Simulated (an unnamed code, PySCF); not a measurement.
System: CHO, net charge 0, doublet state. It need not be the lowest isomer of its formula. 
Structure (B3LYP-D3(BJ)/def2-TZVP (unnamed code) minimum search):
SMILES: [CH][O]
```xyz
3

C     -0.0532    -0.0464    -0.5816
O     -0.0624     0.0024     0.5892
H      0.8184     0.2590    -1.2239
```
Charge 0, spin multiplicity 2.

Dipole moments at this geometry, in debye (magnitudes).

| level | program | dipole (D) |
|---|---|---|
| HF/def2-TZVPD | PySCF | 2.12 |
| PBE/def2-TZVPD | PySCF | 1.48 |
| BLYP/def2-TZVPD | unnamed code | 1.49 |
| revPBE/def2-TZVPD | unnamed code | 1.46 |
| B97M-V/def2-TZVPD | unnamed code | 1.51 |
| BHLYP/def2-TZVPD | unnamed code | 1.83 |
| TPSSh/def2-TZVPD | PySCF | 1.59 |
| PW6B95/def2-TZVPD | PySCF | 1.65 |
| M06-2X/def2-TZVPD | PySCF | 1.73 |
| MN15/def2-TZVPD | PySCF | 1.68 |
| HSE06/def2-TZVPD | unnamed code | 1.64 |
| LC-wPBE/def2-TZVPD | unnamed code | 1.74 |
| wB97M-V/def2-TZVPD | unnamed code | 1.66 |
| CCSD(T)/aug-cc-pVDZ | unnamed code | 1.57 |
